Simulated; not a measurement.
# One elementary step

Start structure (CH6AlN, singlet), relaxed at PBE0-D4/def2-TZVP:

Al1  (-0.705, -0.129, -0.032)
N2  (-0.117, -1.659, 0.636)
H3  (-2.273, -0.015, -0.259)
C4  (0.552, 1.302, -0.446)
H5  (-0.705, -2.441, 0.874)
H6  (0.846, -1.877, 0.834)
H7  (1.587, 1.033, -0.221)
H8  (0.314, 2.210, 0.119)
H9  (0.502, 1.575, -1.505)
(Å)

The step: CH₆AlN ([CH3][AlH][NH2]) → CH₃Al ([CH3][Al]) + NH₃ (still joined by a long Al–N bond); bonds formed: N2–H3; bonds broken: Al1–H3; bonds weakened to dative contacts: Al1–N2. Program: an electronic-structure code. Basis: def2-TZVPP and def2-QZVPP. Cores are frozen in the correlated methods. Extrapolation: Hartree–Fock as exp(−7.88 √X), correlation as X^−2.97. Energies below are by CCSD(T) at an estimated basis limit (MP2 extrapolated from triple and quadruple zeta, plus CCSD(T) − MP2 in triple zeta).

Question: What are the electronic barrier and the energy of the step, from the start structure to the end structure? (Judge from chemistry; the value comes from the calculation.)

Answer: The calculation gives: Barrier 72.23 kcal/mol; step energy 36.78 kcal/mol (uphill); reverse barrier, their difference, 35.45 kcal/mol. Barrier and step energy count from the start structure, the reverse barrier from the end structure.

The saddle point: One imaginary mode of 1452i cm⁻¹.
```tsv
pair	start (Å)	saddle (Å)	end (Å)
N2–H3	2.85	1.44	1.02
Al1–N2	1.77	1.91	2.24
Al1–H3	1.59	1.71	2.74
```

Zero-point energy (harmonic, PBE0-D4): ZPE is 42.58 kcal/mol at the start and 41.19 kcal/mol at the saddle, so the barrier goes from 72.23 to 70.84 kcal/mol.

T1 diagnostic: at most 0.016. The restricted Hartree–Fock reference is unstable towards an unrestricted one at one or more of these structures. A large double-excitation amplitude points to some diradical character; no triplet was computed.

Labels in which every atom is bracketed show which atoms are joined, not bond orders.

For scale, one of the runs: CCSD(T)/def2-TZVPP, 188 basis functions, launched by `dft run in.yaml --threads 2 --pin off --events-out ev --progress --plain --max-ram 4352MiB`. Hardware: 2 CPU threads of an Intel Xeon 6975P-C, shared host. Wall time 14 s; peak host memory 2 GiB.
